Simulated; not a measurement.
**Worked example: the barrier**

An elementary step of C2H4NS, doublet (C₂H₃N (CC#N) + HS → C₂H₂N ([CH2][C][N]) + H₂S; bonds formed: H1–S5; bonds broken: H1–C2). “Start” is the structure reached by relaxing down from the saddle towards the reactants; PBE0-D4/def2-TZVP structures. The saddle:

```tsv
atom	x (Å)	y (Å)	z (Å)
H1	0.7354	0.0268	0.5045
C2	-0.3796	0.8289	-0.0142
C3	-1.1593	-0.0523	-0.7827
N4	-1.7709	-0.8109	-1.4054
S5	1.8468	-0.8313	0.9972
H6	-0.8023	1.1481	0.9334
H7	0.1955	1.5687	-0.5614
H8	1.3345	-1.8780	0.3285
```

Computed with an electronic-structure code (basis: def2-TZVPP and def2-QZVPP); correlated methods freeze the cores; orbitals are unrestricted.

Energies in eV:

| quantity | saddle | start |
| --- | --- | --- |
| Hartree–Fock, triple zeta (X = 3) | -14422.79591 | -14424.17390 |
| Hartree–Fock, quadruple zeta (X = 4) | -14423.25703 | -14424.63408 |
| MP2 correlation, X = 3 | -18.30071 | -18.17237 |
| MP2 correlation, X = 4 | -19.61096 | -19.46620 |
| CCSD(T) correlation, X = 3 | -20.53003 | -20.08596 |

(1) Work out the barrier at the basis limit: extrapolate Hartree–Fock as E(X) = E∞ + A exp(−7.88 √X) and the MP2 correlation as E(X) = E∞ + B X^−2.97 (the exponents that Neese and Valeev fitted for def2-TZVPP and QZVPP), then add CCSD(T) − MP2 in triple zeta.

T1 diagnostic: at most 0.029. ⟨S²⟩ of the unrestricted Hartree–Fock references: 0.76 to 0.93 (a pure state has 0.75). The unrestricted reference is spin-contaminated, which hurts MP2 most.

## Answers

(1) Each step is linear, so take the differences first (saddle − start): Hartree–Fock 1.37799 (X = 3) and 1.37705 (X = 4); MP2 correlation -0.12834 and -0.14476; CCSD(T) correlation -0.44407.
Two points give E∞ = E(4) + w [E(4) − E(3)], with w = 1/(exp(7.88 (2 − √3)) − 1) = 0.1377 for Hartree–Fock and w = 1/((4/3)^2.97 − 1) = 0.7407 for the correlation.
Hartree–Fock: 1.37705 + 0.1377 × (-0.00094) = 1.3769 eV.
MP2 correlation: -0.14476 + 0.7407 × (-0.01642) = -0.1569 eV.
CCSD(T) − MP2: -0.44407 − (-0.12834) = -0.3157 eV.
Sum: 1.3769 + (-0.1569) + (-0.3157) = 0.9043 eV, or 20.85 kcal/mol. Plain CCSD(T) in triple zeta gives 0.9339 eV, so the larger basis shifts the result by -0.0296 eV.

Labels in which every atom is bracketed show which atoms are joined, not bond orders.

For scale, one of the runs: CCSD(T)/def2-TZVPP, 191 basis functions, launched by `dft run in.yaml --threads 4 --pin off --events-out ev --progress --plain --max-ram 9574MiB`. Time: 2.6 min of wall clock on 4 CPU threads of an Arm Neoverse V1; the host was shared. Peak host memory: 5.4 GiB.
